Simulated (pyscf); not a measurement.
Elimination: H₂N–NH–AlH₂ → H₂N–N=AlH + hydrogen (H₂)

Gas phase, singlet surface, charge 0. Bonds broken: N2–H6, Al3–H7. Bonds formed: H6–H7. Optimised with ωB97X-D3(BJ)/def2-SVP in PySCF.

Transition state (Å):

```xyz
8

N     -0.1250     0.5424    -1.0998
N     -0.2347    -0.2409    -0.0359
Al    -0.1688    -0.2306     1.7051
H     -0.6275     1.4281    -1.1165
H     -0.0894     0.0702    -1.9993
H     -1.0514    -1.5047     0.7574
H     -0.8487    -1.8931     1.5249
H     -0.8640     0.5407     2.9076
```

One imaginary mode, 594i cm⁻¹; descent along it reached the two sides named, in the forms told below.

```json
[
 {"bond": "N2–H6", "change": "breaks", "reactant side (Å)": "1.020", "saddle": "1.701", "product side": "2.6"},
 {"bond": "Al3–H7", "change": "breaks", "reactant side (Å)": "1.588", "saddle": "1.805", "product side": "4.1"},
 {"bond": "H6–H7", "change": "forms", "reactant side (Å)": "3.1", "saddle": "0.884", "product side": "0.762"}
]
```

Electronic energies relative to the reactant's lowest minimum found (kcal/mol):

| level | barrier | reaction energy | reverse barrier |
|---|---|---|---|
| ωB97X-D3(BJ)/def2-TZVP | 78.2 | +72.1 | 6.1 |
| PBE/def2-TZVP | 57.1 | +49.6 | 7.5 |
| r²SCAN/def2-TZVP | 63.8 | +56.7 | 7.1 |
| B3LYP-D3(BJ)/def2-TZVP | 66.2 | +56.9 | 9.3 |
| PBE0-D3(BJ)/def2-TZVP | 67.8 | +62.1 | 5.7 |
| M06-2X/def2-TZVP | 73.3 | +65.7 | 7.6 |
| ωB97M-D3(BJ)/def2-TZVP | 74.5 | +67.7 | 6.8 |
| HF/def2-TZVP | 94.6 | +80.4 | 14.2 |

With ωB97M-D3(BJ)/def2-TZVP energies and thermal terms (ideal gas, 1 atm, RRHO with modes under 100 cm⁻¹ raised to 100, one conformer, R ln 2 for chiral ones without a mode under 150 cm⁻¹), in kcal/mol:

```csv
T (K),ΔH‡,ΔG‡,ΔH,ΔG
298,71.0,70.7,+62.9,+54.0
600,70.9,70.4,+63.8,+44.7
900,70.7,70.2,+63.8,+35.1
1200,70.4,70.1,+63.3,+25.6
```

On the reactant side the descent ends in a point that may be a rotor saddle (no frequency run), 2.2 kcal/mol over the lowest minimum found and 76.0 kcal/mol under the saddle at ωB97X-D3(BJ)/def2-TZVP. At the saddle there is also a short Al–H contact that neither side keeps. The same reactant has a lower saddle, but only for an exchange in which one hydrogen and the AlH₂ group trade places between the nitrogens, which gives H₂N–NH–AlH₂ back (barrier +46.7 kcal/mol at ωB97M-D3(BJ)/def2-TZVP, against +74.5 kcal/mol here). H₂N–NH–AlH₂ is closed by a dative Al–N contact. H₂N–NH–AlH₂ lies 62.7 kcal/mol over its isomer H₂N–AlH–NH₂ (electronic energy, ωB97M-D3(BJ)/def2-TZVP). H₂N–N=AlH lies 54.4 kcal/mol over its isomer HN=Al–NH₂ (electronic energy, ωB97M-D3(BJ)/def2-TZVP). This is the saddle that the search found; another between the same sides may lie lower. 2 of the closed-shell references are unstable towards spin polarisation; treat their single-reference values with care.
